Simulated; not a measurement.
## One elementary step

Start structure (C2H6Cl, doublet), relaxed at PBE0-D4/def2-TZVP:

```csv
atom,x (Å),y (Å),z (Å)
H1,0.5528,-0.1401,-0.7061
C2,0.6658,0.7257,-1.3558
Cl3,-0.3264,2.0451,-0.7052
C4,-0.7216,-1.0447,1.6166
H5,0.3192,0.4957,-2.3605
H6,1.7029,1.0519,-1.3786
H7,0.1120,-1.2646,2.2678
H8,-0.9627,-0.0196,1.3723
H9,-1.3422,-1.8495,1.2495
```

The step: CH₃Cl ([CH3][Cl]) + CH₃ → CH₂Cl ([CH2][Cl]) + CH₄; bonds formed: H1–C4; bonds broken: H1–C2. Computed with an electronic-structure code (basis: def2-TZVPP and def2-QZVPP); correlated methods freeze the cores; orbitals are unrestricted. Extrapolation: Hartree–Fock as exp(−7.88 √X), correlation as X^−2.97. Energies below are by CCSD(T) at an estimated basis limit (MP2 extrapolated from triple and quadruple zeta, plus CCSD(T) − MP2 in triple zeta).

Task: What are the electronic barrier and the energy of the step, from the start structure to the end structure? (To be estimated.)

Result: The calculation gives: Barrier 67.6 kJ/mol; step energy -18.9 kJ/mol (downhill); reverse barrier, their difference, 86.5 kJ/mol. Barrier and step energy count from the start structure, the reverse barrier from the end structure.

The saddle point: One imaginary mode of 1651i cm⁻¹.
```
 pair  start (Å)  saddle (Å)  end (Å)
H1–C4       2.80        1.37     1.09
H1–C2       1.09        1.31     3.16
```

Zero-point energy (harmonic, PBE0-D4): ZPE is 180.6 kJ/mol at the start and 174.0 kJ/mol at the saddle, so the barrier goes from 67.6 to 61.0 kJ/mol.

T1 diagnostic: at most 0.014. ⟨S²⟩ of the unrestricted Hartree–Fock references: 0.76 to 0.79 (a pure state has 0.75). The end structure is not quite a true minimum (one mode of 28i cm⁻¹).

Labels in which every atom is bracketed show which atoms are joined, not bond orders.

For scale, one of the runs: CCSD(T)/def2-TZVPP, 188 basis functions, launched by `dft run in.yaml --threads 4 --pin off --events-out ev --progress --plain --max-ram 9574MiB`. Time: 64 s of wall clock on 4 CPU threads of a Oxide Virtual Turin-like; the host was shared. Peak host memory: 5.1 GiB.
